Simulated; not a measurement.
Cost and result for the atomization energy of `COCCO` (13 atoms, 12 bonds).

Z-matrix (Å, degrees):
```
C
O 1 1.407
H 1 1.094 2 112.2
H 1 1.091 2 106.9 3 120.1
H 1 1.099 2 111.0 3 -121.5
C 2 1.403 1 114.7 3 66.5
C 6 1.510 2 114.5 1 -84.5
H 6 1.095 2 106.3 1 156.5
H 6 1.100 2 110.8 1 39.5
O 7 1.414 6 109.8 2 74.2
H 7 1.098 6 108.6 2 -47.6
H 7 1.100 6 108.1 2 -164.8
H 10 0.959 7 108.7 6 -174.2
```

Charge 0, multiplicity 1. Geometry: relaxed with PBE0-D4/def2-TZVP. It is one conformer, not always the lowest. Program: an electronic-structure code. All runs use 4 threads of an Intel Xeon Platinum 8375C on a shared host. Times are those of one run each, without the atoms' runs, and a repeat can differ threefold. Electronic energies, without spin–orbit coupling; frozen cores. CCSD(T)/CBS adds CCSD(T) − MP2 in def2-TZVPP to the MP2 limit, and its time is that of the two runs behind it. T1 = 0.010. B3LYP takes the VWN-RPA correlation (the form of Gaussian; ORCA's B3LYP/G).

CCSD(T)/CBS is a level of theory with its own doubt, some kJ/mol a heavy atom from the limit and from the frozen cores, so smaller differences don't rank the functionals.

```csv
level,functions,wall time
PBE0-D4/def2-TZVPP,267,2.6 s
PBE-D4/def2-TZVPP (with forces),267,2.6 s
r2SCAN-D4/def2-TZVPP (with forces),267,4 s
B3LYP-D4/def2-TZVPP (with forces),267,4.5 s
B2PLYP/def2-TZVPP,267,5.5 s
ωB97X-V/def2-TZVPP,267,7 s
ωB97M-V/def2-TZVPP (with forces),267,8.5 s
MP2/def2-QZVPP,525,26 s
CCSD(T)/def2-TZVPP,267,2.4 min
CCSD(T)/CBS(def2),–,2.8 min
```

Task: What atomization energy does each give, and how far from CCSD(T)/CBS? (An estimate is asked.)

Result: the program gave:
```csv
level,atomization (kcal/mol),difference from CCSD(T)/CBS,per bond
PBE0-D4/def2-TZVPP,1193.6,1.5,0.1
PBE-D4/def2-TZVPP (with forces),1218.0,25.9,2.2
r2SCAN-D4/def2-TZVPP (with forces),1192.1,0.0,0.0
B3LYP-D4/def2-TZVPP (with forces),1190.5,-1.6,-0.1
B2PLYP/def2-TZVPP,1178.8,-13.3,-1.1
ωB97X-V/def2-TZVPP,1192.5,0.4,0.0
ωB97M-V/def2-TZVPP (with forces),1194.2,2.1,0.2
MP2/def2-QZVPP,1198.2,6.1,0.5
CCSD(T)/def2-TZVPP,1162.7,-29.4,-2.5
CCSD(T)/CBS(def2),1192.1,0.0,0.0
```

In def2-TZVPP, CCSD(T) changes the Hartree–Fock value by +307.8 kcal/mol (the triples alone add +16.7 kcal/mol) and MP2 changes it by +326.0 kcal/mol; breaking electron pairs costs correlation energy, which Hartree–Fock lacks. The D4 term adds +7.6 kcal/mol with B3LYP and +4.0 kcal/mol with PBE0; it sums over pairs of atoms, weighted by their polarisabilities, and B3LYP, whose exchange is more repulsive, gets the larger term. From PBE to PBE0 (25 % exact exchange), in def2-TZVPP and without D4, the atomization energy moves by −23.7 kcal/mol: exact exchange takes away binding that semilocal exchange gives to molecules.
